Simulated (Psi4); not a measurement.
# UCAM-B3LYP/6-311+G(d,p) run of CH4FSi (SMILES [CH2][SiH2]F)

Aim: the vertical doublet–quartet gap of CH4FSi at UCAM-B3LYP/6-311+G**, from 2 runs. 

Program for the calculation: Psi4 1.11.

3 further runs of the same task are left out: 3 set aside as unsound or not needed.

## 1. The structure to begin with

The species is CH4FSi (7 atoms), meant as a doublet with charge 0. As SMILES, `[CH2][SiH2]F`. Geometry: relaxed at PBE0-D4/def2-TZVP. This is one conformer, not always the lowest.

Bond lengths: C1–Si2 1.828 Å, Si2–F3 1.601 Å, C1–H4 1.085 Å, C1–H5 1.086 Å, Si2–H6 1.486 Å, Si2–H7 1.486 Å. Angles: C1–Si2–F3 109.0°, C1–Si2–H6 111.6°, C1–Si2–H7 111.7°, F3–Si2–H6 107.8°, F3–Si2–H7 107.6°, Si2–C1–H4 122.6°, Si2–C1–H5 122.3°, H6–Si2–H7 109.0°, H4–C1–H5 115.1°.

## 2. The energy at UCAM-B3LYP/6-311+G(d,p)

File job.in:

```
memory 1.6 GB

molecule m {
  0 2
  C     -0.871900     0.281100    -0.615800
  Si     0.588600    -0.157300     0.392500
  F      0.652600    -1.749500     0.550500
  H     -1.536000    -0.466000    -1.038500
  H     -1.136000     1.310700    -0.837900
  H      0.509900     0.430600     1.755300
  H      1.854000     0.282500    -0.251700
  units angstrom
  symmetry c1
  no_reorient
  no_com
}

set basis 6-311+G**
set reference uks
set puream true
set e_convergence 1e-09
set d_convergence 1e-08
set scf_type pk
set dft_radial_points 99
set dft_spherical_points 590
set maxiter 200

E, wfn = energy("cam-b3lyp", return_wfn=True)
oeprop(wfn, "LOWDIN_CHARGES", "MULLIKEN_CHARGES", "MAYER_INDICES")
```

Command:

```
psi4 job.in job.out -n 1
```

job.out:

```text
[...]
  Running in c1 symmetry.
[...]
  Nuclear repulsion =  107.849747886844682
[...]
  Multiplicity = 2
[...]
  Nalpha       = 17
  Nbeta        = 16
[...]
    Number of basis functions: 98
[...]
   @UKS iter   1:  -429.64980519488358   -5.32485e-01   6.98259e-03 DIIS/ADIIS
[...]
   @UKS iter  12:  -429.85288457415004   -1.08571e-11   6.18780e-09 DIIS
[...]
   @S^2 Observed:                7.535428394E-01
[...]
    Orbital Energies [Eh]
    ---------------------
    Alpha Occupied:
       1A    -66.210888     2A    -24.739318     3A    -10.267124
       4A     -5.384872     5A     -3.746389     6A     -3.741979
       7A     -3.741800     8A     -1.270064     9A     -0.788562
      10A     -0.629002    11A     -0.536514    12A     -0.523614
      13A     -0.518574    14A     -0.495089    15A     -0.422293
      16A     -0.418891    17A     -0.317138
    Alpha Virtual:
      18A      0.024968    19A      0.029214    20A      0.043144
      21A      0.057523    22A      0.077441    23A      0.083179
      24A      0.107179    25A      0.110945    26A      0.129895
[...]
  @UKS Final Energy:  -429.85288457415004
   => Energetics <=
    Nuclear Repulsion Energy =            107.8497478868446819
    One-Electron Energy =                -808.5998611642860396
    Two-Electron Energy =                 299.5361759886097843
    DFT Exchange-Correlation Energy =     -28.6389472853184159
    Empirical Dispersion Energy =           0.0000000000000000
    VV10 Nonlocal Energy =                  0.0000000000000000
    Total Energy =                       -429.8528845741500390
[...]
 Multipole Moments:
 ------------------------------------------------------------------------------------
     Multipole            Electronic (a.u.)      Nuclear  (a.u.)        Total (a.u.)
 ------------------------------------------------------------------------------------
 L = 1.  Multiply by 2.5417464519 to convert [e a0] to [Debye]
 Dipole X            :        -16.4555540           16.2030787           -0.2524753
 Dipole Y            :         28.4648347          -27.7852101            0.6796246
 Dipole Z            :        -12.2794156           12.0600432           -0.2193724
 Magnitude           :                                                    0.7574679
[...]
  Mulliken Charges: (a.u.)
   Center  Symbol    Alpha    Beta     Spin     Total
       1     C     3.83637  2.76283  1.07354 -0.59920
       2    SI     6.54189  6.59222 -0.05033  0.86590
       3     F     4.66718  4.67043 -0.00324 -0.33761
       4     H     0.38662  0.43422 -0.04760  0.17916
       5     H     0.39436  0.43873 -0.04437  0.16691
       6     H     0.58643  0.55124  0.03519 -0.13766
       7     H     0.58715  0.55035  0.03681 -0.13750
   Total alpha = 17.00000, Total beta = 16.00000, Total charge = -0.00000
  Lowdin Charges: (a.u.)
[...]
```

Run time: 30 s. Hardware: 1 thread of Intel Xeon 6975P-C (Granite Rapids), shared host; peak memory 0.93 GiB.

## 3. The quartet

File job.py:

```python
import psi4

psi4.set_memory('1600 MB')
psi4.set_num_threads(1)
psi4.core.set_output_file('output.dat', False)

geom = psi4.geometry("""
0 4
C
Si 1 1.828093
F 2 1.6013 1 108.95364
H 1 1.085294 2 122.58859 3 -1.70039
H 1 1.085888 4 115.10115 2 179.81486
H 2 1.486285 3 107.75494 1 121.27551
H 2 1.486491 6 108.99041 3 -116.52394
symmetry c1
""")

psi4.set_options({
    'reference': 'uks',
    'puream': True,
    'e_convergence': 1e-09,
    'd_convergence': 1e-08,
    'scf_type': 'pk',
    'dft_radial_points': 99,
    'dft_spherical_points': 590,
    'maxiter': 200,
})

E, wfn = psi4.energy('cam-b3lyp/6-311+G**', molecule=geom, return_wfn=True)
psi4.oeprop(wfn, 'MAYER_INDICES', 'WIBERG_LOWDIN_INDICES', 'DIPOLE')
print('E =', round(E, 9))
```

Command:

```
python job.py
```

output.dat:

```text
[...]
  Running in c1 symmetry.
[...]
  Nuclear repulsion =  107.849738465754371
[...]
  Multiplicity = 4
[...]
  Nalpha       = 18
  Nbeta        = 15
[...]
    Number of basis functions: 98
[...]
   @UKS iter   1:  -429.38654545308083   -2.69225e-01   6.48591e-03 DIIS/ADIIS
[...]
   @UKS iter  21:  -429.56222387539879   -1.75532e-10   8.95641e-09 DIIS
[...]
   @S^2 Observed:                3.761857409E+00
[...]
    Orbital Energies [Eh]
    ---------------------
    Alpha Occupied:
       1A    -66.244317     2A    -24.777319     3A    -10.272117
       4A     -5.416690     5A     -3.779911     6A     -3.775772
       7A     -3.772276     8A     -1.304893     9A     -0.793072
      10A     -0.679151    11A     -0.581474    12A     -0.577870
      13A     -0.545753    14A     -0.504377    15A     -0.500316
      16A     -0.448562    17A     -0.328831    18A     -0.128620
    Alpha Virtual:
      19A      0.017819    20A      0.030981    21A      0.047140
      22A      0.057685    23A      0.074066    24A      0.095420
      25A      0.104784    26A      0.105984    27A      0.118657
[...]
  @UKS Final Energy:  -429.56222387539879
   => Energetics <=
    Nuclear Repulsion Energy =            107.8497384657543705
    One-Electron Energy =                -807.5656867669137000
    Two-Electron Energy =                 298.7110211064356236
    DFT Exchange-Correlation Energy =     -28.5572966806750799
    Empirical Dispersion Energy =           0.0000000000000000
    VV10 Nonlocal Energy =                  0.0000000000000000
    Total Energy =                       -429.5622238753987858
[...]
 Multipole Moments:
 ------------------------------------------------------------------------------------
     Multipole            Electronic (a.u.)      Nuclear  (a.u.)        Total (a.u.)
 ------------------------------------------------------------------------------------
 L = 1.  Multiply by 2.5417464519 to convert [e a0] to [Debye]
 Dipole X            :         -0.0054677            0.0031452           -0.0023225
 Dipole Y            :         -3.3868122            3.9121288            0.5253165
 Dipole Z            :          3.0107299           -3.2713769           -0.2606470
 Magnitude           :                                                    0.5864296
[...]
```

Standard output:

```text
E = -429.562223875
```

Run time: 38 s. Hardware: 1 thread of Intel Xeon 6975P-C (Granite Rapids), shared host; peak memory 0.93 GiB.

## 4. Results

At UCAM-B3LYP/6-311+G**:

```
                                        quantity          value
                           doublet: total energy  -429.85288 Eh
                          doublet: dipole moment         1.93 D
     doublet: HOMO energy (highest over α and β)       -8.63 eV
      doublet: LUMO energy (lowest over α and β)       -1.64 eV
                                   doublet: ⟨S²⟩          0.754
                           quartet: total energy  -429.56222 Eh
                          quartet: dipole moment         1.49 D
     quartet: HOMO energy (highest over α and β)       -3.50 eV
                                   quartet: ⟨S²⟩          3.762
vertical energy of the quartet above the doublet       7.909 eV
```

At this shape the quartet lies 7.91 eV (763 kJ/mol) above the doublet.
